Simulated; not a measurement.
C3H8O2, SMILES `COCCO`, relaxed with RKS PBE-D4/def2-SVP from a rough embedded geometry. The force threshold is 0.03 eV/Å; the program also tests the step.

Charge 0, multiplicity 1.

Start:

```xyz
13

C    -1.565   -0.131   -0.734
O    -1.133    0.834    0.189
C     0.313    1.022    0.198
C     1.056   -0.164    0.729
O     1.205   -1.224   -0.237
H    -2.670    0.027   -0.771
H    -1.184    0.100   -1.770
H    -1.350   -1.117   -0.429
H     0.641    1.262   -0.852
H     0.522    1.868    0.811
H     2.031    0.076    1.014
H     0.505   -0.624    1.658
H     1.629   -1.928    0.195
```

| step | energy (eV) | largest force (eV/Å) | largest move (Å) |
| --- | --- | --- | --- |
| 1 | -7320.1799 | 2.714 | 0.000 |
| 2 | -7320.5831 | 1.207 | 0.091 |
| 3 | -7320.6394 | 0.276 | 0.102 |
| 4 | -7320.6440 | 0.094 | 0.033 |
| 5 (rejected) | -7320.6439 | 0.155 | 0.039 |
| 6 | -7320.6453 | 0.016 | 0.019 |
| 7 | -7320.6465 | 0.051 | 0.054 |
| 8 | -7320.6470 | 0.027 | 0.043 |

End:

```xyz
13

C    -1.612   -0.074   -0.802
O    -1.110    0.755    0.228
C     0.285    0.955    0.201
C     1.110   -0.193    0.772
O     1.125   -1.277   -0.144
H    -2.717   -0.060   -0.720
H    -1.328    0.310   -1.814
H    -1.247   -1.122   -0.727
H     0.645    1.169   -0.838
H     0.484    1.857    0.819
H     2.142    0.195    0.974
H     0.665   -0.480    1.757
H     1.556   -2.033    0.293
```

It took 9.5 s on 4 threads of an Intel Xeon Platinum 8375C on a shared host, with 0.16 GiB of host memory at the peak.
